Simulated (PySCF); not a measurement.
These are PBE-D3(BJ)/def2-TZVP // TPSS-D3(BJ)/def2-SVP run with PySCF values and carry that method's errors. Isolated molecules, 0 K electronic values unless said otherwise. 

Reference species (SMILES): `C=C` (neutral, multiplicity 1).

```
Property     Value
--------  --------
HOMO      -6.71 eV
```

Changed species: `c1ccncc1` (free ligand pyridine; the reference has free ligand C2H4).

Problem. What does the change do to the HOMO?

Solution. the HOMO rises by 0.83 eV, to -5.88 eV.
